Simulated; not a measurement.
This script drives the program's Python interface.

The script, `ip_c3h6os.py`:
```python
"""Vertical ionisation energy of C3H6OS."""

import dft
from ase import Atoms


def energy(molecule, charge=0, unpaired=0):
    calc = (
        molecule.calculation()
        .basis(gaussian="def2-SVPD")
        .functional("r2scan")
    )
    if charge:
        calc = calc.charge(charge)
    if unpaired:
        calc = calc.spin("collinear", total=unpaired)
    report = calc.run(threads=1).report
    if report["published_state_doubts"]:
        print("  doubts:", report["published_state_doubts"])
    return report["free_energy_ev"]

atoms = Atoms(["S", "C", "C", "C", "O", "H", "H", "H", "H", "H", "H"], positions=[
    [-1.3651, -0.0081, -1.751],
    [-0.6574, -0.8997, -0.4107],
    [-0.2937, 0.0521, 0.6577],
    [1.1635, 0.7319, 0.6882],
    [0.806, -0.4298, 1.4914],
    [-0.3153, 0.7378, -2.1127],
    [-1.3526, -1.6186, -0.0233],
    [0.2447, -1.4329, -0.808],
    [-1.0958, 0.5473, 1.2016],
    [1.7638, 0.5832, -0.1219],
    [1.1674, 1.68, 1.2094],
])
c3h6os = dft.Crystal.molecule_from_ase(atoms)

# delta-SCF style differences, no relaxation
parent = energy(c3h6os, 0, 0)
cation = energy(c3h6os, 1, 1)
print(f"E(N)   = {parent:.5f} eV")
print(f"E(N-1) = {cation:.5f} eV  (1 unpaired)")
print(f"vertical ionisation energy {cation - parent:.3f} eV")
```

It is started by `python ip_c3h6os.py`. How long does it take on 1 thread of Arm Neoverse V2, on a shared host, and how much memory does it need?

It took about 30 s, with a peak of 0.4 GiB, for 2 runs of the engine.

Output of `python ip_c3h6os.py`:
```text
E(N)   = -16078.82557 eV
E(N-1) = -16069.82961 eV  (1 unpaired)
vertical ionisation energy 8.996 eV
```

At this unrelaxed geometry removing an electron costs 9.00 eV.

Total energies depend on the basis set; only differences at equal settings carry meaning. The geometry is a force-field or estimated start, not a minimum of this method, and the basis set is short of its limit. All parts are taken at fixed geometry, without zero-point energy. At an unrelaxed start these energies can be a whole eV from those at the minimum, and a small affinity can change sign.
